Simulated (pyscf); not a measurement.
## Multi-bond step: H₂C=CH–OH + H₂B–OH → HO–BH–CH₂–CH₂–OH

Gas phase, singlet surface, charge 0. Bonds broken: B2–H9, C7–H11. Bonds formed: B2–C7, C7–H9, C8–H11. Single points on ωB97X-D3(BJ)/def2-SVP structures (PySCF, gas phase).

Transition state (Å):

```xyz
12

O     -1.4993     1.8188     1.9296
B     -0.9644    -1.8019    -0.3973
O      0.1254    -1.5966    -1.1302
H     -2.2725     1.9892     1.3774
H     -1.4482    -2.8995    -0.2469
H      0.2890    -0.6144    -1.0691
C     -0.6216     0.8105    -0.1935
C     -0.4582     1.3853     1.1167
H     -1.5091    -0.8236     0.1558
H     -1.5866     1.1616    -0.6248
H      0.0881     2.2328     0.5568
H      0.3227     0.9410     1.7520
```

One imaginary mode, 400i cm⁻¹; descent along it reached the two sides named, in the forms told below.

```json
[
 {"bond": "B2–H9", "change": "breaks", "reactant side (Å)": "1.221", "saddle": "1.249", "product side": "2.186"},
 {"bond": "C7–H11", "change": "breaks", "reactant side (Å)": "1.092", "saddle": "1.758", "product side": "2.169"},
 {"bond": "B2–C7", "change": "forms", "reactant side (Å)": "3.6", "saddle": "2.6", "product side": "1.584"},
 {"bond": "C7–H9", "change": "forms", "reactant side (Å)": "3.2", "saddle": "1.892", "product side": "1.106"},
 {"bond": "C8–H11", "change": "forms", "reactant side (Å)": "2.108", "saddle": "1.153", "product side": "1.112"}
]
```

Electronic energies relative to the separated reactants (kJ/mol):

```json
[
 {"level": "ωB97X-D3(BJ)/def2-TZVP", "barrier": "292.6", "reaction energy": "-129.0", "reverse barrier": "421.6"},
 {"level": "PBE/def2-TZVP", "barrier": "281.8", "reaction energy": "-111.7", "reverse barrier": "393.5"},
 {"level": "r²SCAN/def2-TZVP", "barrier": "287.8", "reaction energy": "-120.0", "reverse barrier": "407.8"},
 {"level": "B3LYP-D3(BJ)/def2-TZVP", "barrier": "291.4", "reaction energy": "-109.6", "reverse barrier": "401.0"},
 {"level": "PBE0-D3(BJ)/def2-TZVP", "barrier": "286.5", "reaction energy": "-131.7", "reverse barrier": "418.2"},
 {"level": "M06-2X/def2-TZVP", "barrier": "300.9", "reaction energy": "-121.3", "reverse barrier": "422.2"},
 {"level": "ωB97M-D3(BJ)/def2-TZVP", "barrier": "290.0", "reaction energy": "-120.5", "reverse barrier": "410.4"},
 {"level": "HF/def2-TZVP", "barrier": "319.2", "reaction energy": "-95.6", "reverse barrier": "414.8"}
]
```

With ωB97M-D3(BJ)/def2-TZVP energies and thermal terms (ideal gas, 1 atm, RRHO with modes under 100 cm⁻¹ raised to 100, one conformer, R ln 2 for chiral ones without a mode under 150 cm⁻¹), in kJ/mol:

```json
[
 {"T (K)": "298", "ΔH‡": "282.8", "ΔG‡": "327.9", "ΔH": "-106.6", "ΔG": "-59.0"},
 {"T (K)": "600", "ΔH‡": "284.9", "ΔG‡": "372.8", "ΔH": "-105.0", "ΔG": "-11.2"},
 {"T (K)": "900", "ΔH‡": "287.8", "ΔG‡": "416.2", "ΔH": "-101.7", "ΔG": "+35.1"},
 {"T (K)": "1200", "ΔH‡": "291.1", "ΔG‡": "458.5", "ΔH": "-97.7", "ΔG": "+80.1"}
]
```

On the reactant side the descent ends in a complex, 22.8 kJ/mol under the separated species and 315.4 kJ/mol under the saddle at ωB97X-D3(BJ)/def2-TZVP. The reactants may also form a dative adduct at H₂B–OH; it and routes through it were not searched. H₂C=CH–OH lies 43.6 kJ/mol over its isomer H₃C–CH=O (electronic energy, ωB97M-D3(BJ)). HO–BH–CH₂–CH₂–OH lies 221.4 kJ/mol over its isomer H₃C–CH₂–B(OH)–OH (electronic energy, ωB97M-D3(BJ)). One saddle was located; it need not be the lowest between these sides.
